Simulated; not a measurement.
Input for the program: R-r2SCAN/def2-TZVPPD on C2H4 (SMILES C=C) with ghost functions, monomers drawn apart or pushed together. Files ending in .json are basis or fitting sets from the Basis Set Exchange.

Input:
```yaml
crystal:
  periodic: [false, false, false]
  atoms:
    - {symbol: C, position_ang: [-0.14505955, -0.59116914, 0.32365369]}
    - {symbol: C, position_ang: [0.13863937, 0.68865879, 0.11543025]}
    - {symbol: H, position_ang: [0.63022878, -1.34672923, 0.36179590]}
    - {symbol: H, position_ang: [-1.16365290, -0.93312190, 0.46149653]}
    - {symbol: H, position_ang: [-0.63671769, 1.44398702, 0.07450053]}
    - {symbol: H, position_ang: [1.15687198, 1.03045478, -0.02518372]}
basis:
  gaussian:
    orbitals: def2-TZVPPD.json
    ghost_atoms:
      - {symbol: Br, position_ang: [0.41087656, 0.73153786, 4.92289026]}
      - {symbol: H, position_ang: [0.28598523, 0.52472367, 3.50681300]}
hamiltonian:
  xc: {name: r2SCAN}
scf: {lower_state_search: off}
```

It printed:

```
WARN dft: RAYON_NUM_THREADS=2 ignored (pool sized by the plan → 2); use --threads N
Functional definition: r2SCAN
these checks for a lower state are left out or cut short: stability, starts, cluster_reference, orbital_swaps, neighbouring_geometries, increment
integrals: 0.11 GiB planned
1050 factors; their error is unknown
mean field: 0.86 GiB planned
mean field evaluation 1: about -2131.4032 eV, gradient 5.1e1 eV
mean field evaluation 2: about -2127.5372 eV, gradient 6.3e1 eV
mean field evaluation 4: about -2137.8155 eV, gradient 5.6e-1 eV
mean field evaluation 8: about -2137.7970 eV, gradient 5.3e-1 eV
mean field evaluation 16: about -2137.7973 eV, gradient 1.0e-6 eV
mean field -2137.79730823 eV, -78.5626020266 hartree, gradient 2.4e-6 eV, S^2 0.000000; 0 other end points of the search recorded, 0 dependent functions left out
reference -2137.79732034 eV, -78.5626024714 hartree; 8, 8 occupied and 208, 208 virtual orbitals, 1050 factors
Total energy: -2137.79732034 eV, -78.5626024714 hartree
Checks for a lower state left out: stability, starts, cluster_reference, orbital_swaps, neighbouring_geometries, increment
```

The calculation finished and met its thresholds.

Cost: very roughly 1.6 core-seconds.
